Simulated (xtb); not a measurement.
C3H8, triplet, at the geometry of the source list (a higher spin typed on purpose: for a closed-shell molecule this is an excited state); GFN1-xTB in xtb 6.7.1.

The xtb input:
```
$ xtb mol.xyz --gfn 1 --uhf 2 --etemp 10 --json

# file mol.xyz
11

C      1.12840000     0.51630000    -0.31860000
C      0.13190000    -0.60600000    -0.05960000
C     -1.22700000    -0.06370000     0.36310000
H      2.09270000     0.11340000    -0.61920000
H      0.76850000     1.17070000    -1.10960000
H      1.27120000     1.11390000     0.57910000
H      0.52000000    -1.26200000     0.72310000
H      0.01720000    -1.20520000    -0.96590000
H     -1.92660000    -0.87630000     0.54410000
H     -1.13690000     0.52100000     1.27610000
H     -1.63960000     0.57770000    -0.41260000
```

The log (banner, timings and long lists left out):

```
   ID    Z sym.   atoms
    1    6 C      1-3
    2    1 H      4-11

           -------------------------------------------------
          |                Calculation Setup                |
           -------------------------------------------------

           -------------------------------------------------
          |                 G F N 1 - x T B                 |
           -------------------------------------------------

          ...................................................
          :                      SETUP                      :
          :.................................................:
          :  # basis functions                  28          :
          :  # atomic orbitals                  28          :
          :  # shells                           22          :
          :  # electrons                        20          :
          :  # halogen bonds                     0          :
          :  max. iterations                   250          :
          :  Hamiltonian                  GFN1-xTB          :
          :  restarted?                      false          :
          :  GBSA solvation                  false          :
          :  PC potential                    false          :
          :  electronic temp.           10.0000000     K    :
          :  accuracy                    1.0000000          :
          :  -> integral cutoff          0.2500000E+02      :
          :  -> integral neglect         0.1000000E-07      :
          :  -> SCF convergence          0.1000000E-05 Eh   :
          :  -> wf. convergence          0.2000000E-04 e    :
          :  Broyden damping             0.4000000          :
          :  net charge                          0          :
          :  unpaired electrons                  2          :
          ...................................................

 iter      E             dE          RMSdq      gap      omega  full diag
   1    -10.4027211 -0.104027E+02  0.681E+00    0.08       0.0  T
   2    -10.4253584 -0.226373E-01  0.478E+00    0.15       1.0  T
   3    -10.3748835  0.504749E-01  0.283E+00    0.07       1.0  T
   4    -10.4099813 -0.350977E-01  0.166E+00    0.08       1.0  T
   5    -10.3123175  0.976638E-01  0.198E+00    0.40       1.0  T
   6    -10.4307221 -0.118405E+00  0.114E+00    0.17       1.0  T
   7    -10.4188791  0.118430E-01  0.122E+00    0.06       1.0  T
   8    -10.4173492  0.152998E-02  0.124E+00    0.07       1.0  T
[...]
 246    -10.4640411 -0.129100E-01  0.438E-01    0.01       1.0  T
 247    -10.4704772 -0.643603E-02  0.180E-01    0.00       1.0  T
 248    -10.4669328  0.354434E-02  0.334E-01    0.00       1.0  T
 249    -10.4549841  0.119487E-01  0.660E-01    0.00       1.0  T
 250    -10.4636386 -0.865457E-02  0.448E-01    0.01       1.0  T

   *** convergence criteria cannot be satisfied within 250 iterations ***

         #    Occupation            Energy/Eh            Energy/eV
      -------------------------------------------------------------
         1        2.0000           -0.6665878             -18.1388
       ...           ...                  ...                  ...
         5        2.0000           -0.5499452             -14.9648
         6        2.0000           -0.5269013             -14.3377
         7        2.0000           -0.5110536             -13.9065
         8        2.0000           -0.4879367             -13.2774
         9        2.0000           -0.4878379             -13.2747
        10        1.0000           -0.4819613             -13.1148
        11        0.9956           -0.1252104              -3.4071 (HOMO)
        12        0.0044           -0.1248670              -3.3978 (LUMO)
        13                         -0.1200736              -3.2674
        14                         -0.0934590              -2.5431
        15                         -0.0602773              -1.6402
ERROR STOP

Error termination. Backtrace:
        16                         -0.0510017              -1.3878
       ...                                ...                  ...
        28                          0.4798817              13.0582
      -------------------------------------------------------------
                  HL-Gap            0.0003433 Eh            0.0093 eV
             Fermi-level           -0.3049691 Eh           -8.2986 eV

 transition dipole moment (au) for excitation:          10          11
     X       Y       Z
  -0.0493   0.0054  -0.1655  total (au/Debye):    0.173   0.439
 dE (eV)             :    9.708
 oscillator strength :  0.10038E-01

########################################################################
[ERROR] Program stopped due to fatal error
-3- Single point calculation terminated
-2- xtb_calculator_singlepoint: Electronic structure method terminated
-1- scf: Self consistent charge iterator did not converge
########################################################################

abnormal termination of xtb
```

The run did not converge; its last values are not results.
